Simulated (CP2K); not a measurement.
**CS2 (SMILES S=C=S) at PBE/TZV2P-MOLOPT-PBE-GTH (core potential)**

What is the vertical singlet–triplet gap of CS2 at PBE/TZV2P-MOLOPT-PBE-GTH (core potential)? 

Program for the calculation: CP2K 2026.2.

2 further runs of the same task are left out: 2 set aside as unsound or not needed.

## 1. The molecule

CS2 has 3 atoms, charge 0, and is taken as a singlet. As SMILES, `S=C=S`. The shape is that of a PBE0-D4/def2-TZVP optimisation.

Bond lengths: S1–C2 1.548 Å, C2–S3 1.548 Å. Angles: S1–C2–S3 180.0°.

## 2. A single-point energy at PBE/TZV2P-MOLOPT-PBE-GTH (core potential)

The input, gas.inp:

```
&global
  project gas
  run_type ENERGY
  print_level MEDIUM
&end global

&force_eval
  method QS
  &dft
    basis_set_file_name BASIS_MOLOPT_UZH
    potential_file_name POTENTIAL_UZH
    charge 0
    multiplicity 1
    ! Quickstep
    &qs
      method GPW
      eps_default 1.0E-10
    &end qs
    ! real-space grids
    &mgrid
      cutoff 400
      rel_cutoff 50
      ngrids 4
    &end mgrid
    ! isolated system
    &poisson
      periodic NONE
      poisson_solver MULTIPOLE
    &end poisson
    &scf
      scf_guess ATOMIC
      eps_scf 1.0E-06
      max_scf 80
      added_mos 10
      &diagonalization
        algorithm STANDARD
      &end diagonalization
      &mixing
        method PULAY_MIXING
        alpha 0.4
        nbuffer 8
      &end mixing
    &end scf
    ! exchange and correlation
    &xc
      &xc_functional PBE
      &end xc_functional
    &end xc
    ! extra output
    &print
      &moments
        periodic F
        reference COM
        max_moment 1
      &end moments
      &mo ON
        energies T
        occupation_numbers T
        ndigits 6
        &each
          qs_scf 0
        &end each
        add_last NUMERIC
      &end mo
      &hirshfeld OFF
      &end hirshfeld
    &end print
  &end dft
  &subsys
    ! vacuum box
    &cell
      abc [angstrom] 9.7 7.3 8.5
      periodic NONE
    &end cell
    &coord
      SCALED T
      S    0.63989691   0.47863014   0.58577647
      C    0.50000000   0.50000000   0.50000000
      S    0.36010309   0.52136986   0.41422353
    &end coord
    &kind S
      basis_set TZV2P-MOLOPT-PBE-GTH-q6
      potential GTH-PBE-q6
    &end kind
    &kind C
      basis_set TZV2P-MOLOPT-PBE-GTH-q4
      potential GTH-PBE-q4
    &end kind
  &end subsys
&end force_eval
```

Command:

```sh
$ OMP_NUM_THREADS=1 cp2k.psmp gas.inp > gas.out
```

What it wrote:

```text
CP2K| version string:                                       CP2K version 2026.2
[...]
 GLOBAL| Method name                                                        CP2K
[...]
 GLOBAL| Run type                                                         ENERGY
[...]
 DFT| Spin restricted Kohn-Sham (RKS) calculation                            RKS
 DFT| Multiplicity                                                             1
[...]
 DFT| Charge                                                                   0
[...]
 FUNCTIONAL| PBE:
 QS| Method:                                                                 GPW
[...]
 QS| Density cutoff [a.u.]:                                                200.0
[...]
 QS| Relative density cutoff [a.u.]:                                        25.0
[...]
                             - Atoms:                                          3
[...]
                             - Spherical basis functions:                     87
[...]
 Number of electrons:                                                         16
[...]
     1 NoMix/Diag. 0.40E+00    0.4     0.62612996       -25.9996684117 -2.60E+01
[...]
    13 Pulay/Diag. 0.40E+00    0.5     0.00000050       -26.0901661953  6.17E-07
  *** SCF run converged in    13 steps ***
[...]
  Overlap energy of the core charge distribution:               0.00000096185007
  Self energy of the core charge distribution:                -61.67758721109600
  Core Hamiltonian energy:                                     14.75163442810565
  Hartree energy:                                              26.96062698258611
  Exchange-correlation energy:                                 -6.12484135671357
  Total energy:                                               -26.09016619526773
[...]
                     Mulliken Population Analysis
 #  Atom  Element  Kind  Atomic population                           Net charge
       1     S        1          6.180288                             -0.180288
       2     C        2          3.639424                              0.360576
       3     S        1          6.180288                             -0.180288
 # Total charge                             16.000000                 -0.000000
[...]
  Dipole moment [Debye]
    X=  0.1601037E-07 Y= -0.1832196E-08 Z=  0.8602549E-08  Total=      0.0000000
 ENERGY| Total FORCE_EVAL ( QS ) energy [hartree]            -26.090166195267734
[...]
```

Run time: 8.1 s. Hardware: 1 thread of AMD EPYC 9R45 (Zen 5), shared host; peak memory 0.91 GiB.

## 3. The triplet, same level

The input, molecule.xyz:

```xyz
3

S      1.357000    -0.156000     0.729100
C      0.000000     0.000000     0.000000
S     -1.357000     0.156000    -0.729100
```

The input, run.inp:

```
&FORCE_EVAL
    METHOD QS
    &DFT
        BASIS_SET_FILE_NAME BASIS_MOLOPT_UZH
        POTENTIAL_FILE_NAME POTENTIAL_UZH
        CHARGE 0
        MULTIPLICITY 3
        UKS T
        &QS
            METHOD GPW
            EPS_DEFAULT 1.0E-10
        &END QS
        &MGRID
            CUTOFF 400
            REL_CUTOFF 50
            NGRIDS 4
        &END MGRID
        &POISSON
            PERIODIC NONE
            POISSON_SOLVER MULTIPOLE
        &END POISSON
        &SCF
            SCF_GUESS ATOMIC
            EPS_SCF 1.0E-06
            MAX_SCF 30
            &OT ON
                MINIMIZER CG
                PRECONDITIONER FULL_ALL
            &END OT
            &OUTER_SCF
                EPS_SCF 1.0E-06
                MAX_SCF 5
            &END OUTER_SCF
        &END SCF
        &XC
            &XC_FUNCTIONAL PBE
            &END XC_FUNCTIONAL
        &END XC
        &PRINT
            &MOMENTS
                PERIODIC F
                REFERENCE COM
                MAX_MOMENT 1
            &END MOMENTS
            &MO_CUBES
                NLUMO 3
                NHOMO -1
                WRITE_CUBE F
            &END MO_CUBES
            &HIRSHFELD OFF
            &END HIRSHFELD
        &END PRINT
    &END DFT
    &SUBSYS
        &CELL
            ABC [angstrom] 9.7 7.3 8.5
            PERIODIC NONE
        &END CELL
        &TOPOLOGY
            COORD_FILE_NAME molecule.xyz
            COORD_FILE_FORMAT XYZ
            &CENTER_COORDINATES
            &END CENTER_COORDINATES
        &END TOPOLOGY
        &KIND S
            BASIS_SET TZV2P-MOLOPT-PBE-GTH-q6
            POTENTIAL GTH-PBE-q6
        &END KIND
        &KIND C
            BASIS_SET TZV2P-MOLOPT-PBE-GTH-q4
            POTENTIAL GTH-PBE-q4
        &END KIND
    &END SUBSYS
&END FORCE_EVAL

&GLOBAL
    PROJECT run
    RUN_TYPE ENERGY
    PRINT_LEVEL MEDIUM
&END GLOBAL
```

Command:

```sh
$ OMP_NUM_THREADS=1 cp2k.psmp run.inp > run.out
```

What it wrote:

```text
CP2K| version string:                                       CP2K version 2026.2
[...]
 GLOBAL| Method name                                                        CP2K
[...]
 GLOBAL| Run type                                                         ENERGY
[...]
 DFT| Spin unrestricted (spin-polarized) Kohn-Sham calculation               UKS
 DFT| Multiplicity                                                             3
[...]
 DFT| Charge                                                                   0
[...]
 FUNCTIONAL| PBE:
 QS| Method:                                                                 GPW
[...]
 QS| Density cutoff [a.u.]:                                                200.0
[...]
 QS| Relative density cutoff [a.u.]:                                        25.0
[...]
                             - Atoms:                                          3
[...]
                             - Spherical basis functions:                     87
[...]
 Number of electrons:                                                          9
[...]
     1 OT CG       0.15E+00    0.7     0.10306629       -24.6631876323 -2.47E+01
[...]
     7 OT CG       0.22E+00    0.7     0.00000064       -25.9660917058 -5.10E-10
  *** SCF run converged in     7 steps ***
[...]
  Overlap energy of the core charge distribution:               0.00000096185045
  Self energy of the core charge distribution:                -61.67758721109600
  Core Hamiltonian energy:                                     14.98048319913655
  Hartree energy:                                              26.89980910003678
  Exchange-correlation energy:                                 -6.16879775571490
  Total energy:                                               -25.96609170578713
[...]
                     Mulliken Population Analysis
 #  Atom  Element  Kind  Atomic population (alpha,beta) Net charge  Spin moment
       1     S        1         3.453690     2.681473    -0.135163     0.772217
       2     C        2         2.092621     1.637056     0.270322     0.455565
       3     S        1         3.453689     2.681471    -0.135159     0.772218
 # Total charge and spin        9.000000     7.000000     0.000000     2.000000
[...]
  Dipole moment [Debye]
    X= -0.1663607E-04 Y=  0.9635313E-05 Z= -0.9122601E-05  Total=      0.0000213
[...]
 WARNING : did not converge in ot_eigensolver
 number of iterations          299  exceeded maximum
 current gradient / target gradient   6.0049081705082464E-004  /    1.0000000000000001E-005
[...]
 HOMO - LUMO gap [eV] :    0.668179
 ENERGY| Total FORCE_EVAL ( QS ) energy [hartree]            -25.966091705787129
[...]
```

Wall time 43 s (1 thread of AMD EPYC 9R45 (Zen 5), shared host); peak memory 0.72 GiB.

## 4. Results

At PBE/TZV2P-MOLOPT-PBE-GTH (core potential):

| quantity | value |
| --- | --- |
| singlet: total energy | -26.09017 Eh |
| singlet: dipole moment | 0.00 D |
| singlet: HOMO energy | -6.65 eV |
| singlet: LUMO energy | -2.64 eV |
| singlet: HOMO–LUMO gap | 4.01 eV |
| triplet: total energy | -25.96609 Eh |
| triplet: dipole moment | 0.00 D |
| triplet: HOMO energy (highest over α and β) | -3.20 eV |
| triplet: ⟨S²⟩ | 2.007 |
| vertical energy of the triplet above the singlet | 3.376 eV |

At this shape the triplet lies 3.38 eV (78 kcal/mol) above the singlet.
